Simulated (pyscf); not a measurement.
**Four-centre exchange: H₃C–In [singlet] + HCl → Cl–In [singlet] + CH₄**

Gas phase, singlet surface, charge 0. Bonds broken: In1–C2, Cl6–H7. Bonds formed: In1–Cl6, C2–H7. PySCF, gas phase, ωB97X-D3(BJ)/def2-SVP geometries. Correlated levels are frozen-core, on RHF or UHF. ΔMP2 is the change of the MP2 total energy from the triple- to the quadruple-zeta basis.

Transition state (Å):

```xyz
7

In     0.7890    -0.1628     1.2545
C     -1.0513    -0.6562    -0.1530
H     -0.8041    -1.6988    -0.4294
H     -1.5169    -0.2172    -1.0558
H     -1.8604    -0.7026     0.6004
Cl     0.6359     1.8863    -0.8725
H     -0.1922     0.8068    -0.6816
```

One imaginary mode, 249i cm⁻¹; descent along it reached the two sides named, in the forms told below.

```csv
bond,change,reactant side (Å),saddle,product side
In1–C2,breaks,2.304,2.369,3.3
Cl6–H7,breaks,1.304,1.374,2.9
In1–Cl6,forms,3.2,3.0,2.423
C2–H7,forms,2.171,1.777,1.100
```

Electronic energies relative to the separated reactants (kcal/mol):

| level | barrier | reaction energy | reverse barrier |
|---|---|---|---|
| ωB97X-D3(BJ)/def2-TZVP | -3.8 | -57.9 | 54.1 |
| PBE/def2-TZVP | -6.5 | -55.7 | 49.2 |
| r²SCAN/def2-TZVP | -6.3 | -57.4 | 51.1 |
| B3LYP-D3(BJ)/def2-TZVP | -4.1 | -57.2 | 53.1 |
| PBE0-D3(BJ)/def2-TZVP | -5.2 | -55.9 | 50.6 |
| M06-2X/def2-TZVP | -3.3 | -57.5 | 54.3 |
| ωB97M-D3(BJ)/def2-TZVP | -1.6 | -55.2 | 53.6 |
| HF/def2-TZVP | 10.2 | -59.8 | 70.0 |
| MP2/def2-QZVPP | -4.2 | -55.7 | 51.6 |
| CCSD/def2-TZVPP | 1.6 | -53.6 | 55.2 |
| CCSD(T)/def2-TZVPP | -0.4 | -53.2 | 52.8 |
| CCSD(T)/def2-TZVPP + ΔMP2(QZVPP) | -1.6 | -54.3 | 52.7 |

With CCSD(T)/def2-TZVPP + ΔMP2(QZVPP) energies and thermal terms (ideal gas, 1 atm, RRHO with modes under 100 cm⁻¹ raised to 100, one conformer, R ln 2 for chiral ones without a mode under 150 cm⁻¹), in kcal/mol:

| T (K) | ΔH‡ | ΔG‡ | ΔH | ΔG |
|---|---|---|---|---|
| 298 | -1.8 | 6.8 | -51.3 | -50.5 |
| 600 | -2.0 | 15.6 | -52.0 | -49.4 |
| 900 | -1.7 | 24.3 | -52.5 | -47.9 |
| 1200 | -1.3 | 32.9 | -52.9 | -46.3 |

On the reactant side the descent ends in a complex, 4.7 kcal/mol under the separated species and 1.0 kcal/mol under the saddle at ωB97X-D3(BJ)/def2-TZVP. At ωB97X-D3(BJ)/def2-TZVP, B3LYP-D3(BJ), PBE0-D3(BJ), M06-2X, ωB97M-D3(BJ)/def2-TZVP, MP2, CCSD(T), CCSD(T) the saddle lies under the separated reactants, which points to a path from their complex (located at ωB97X-D3(BJ) alone). At PBE and r²SCAN this geometry lies under the reactants too. All levels but ωB97X-D3(BJ) are single points at its saddle; their own saddles were not sought and may differ in place and height. One saddle was located; it need not be the lowest between these sides. The CCSD(T) − MP2 part came from the unnamed code, without density fitting, on the same reference. The frozen core leaves the outer d or s,p core shells of the metals and heavy elements correlated in the MP2 and CC values, and def2-TZVPP describes them poorly, which can shift differences by a few kcal/mol. Elements past Kr carry the def2 core potentials, without spin-orbit coupling.
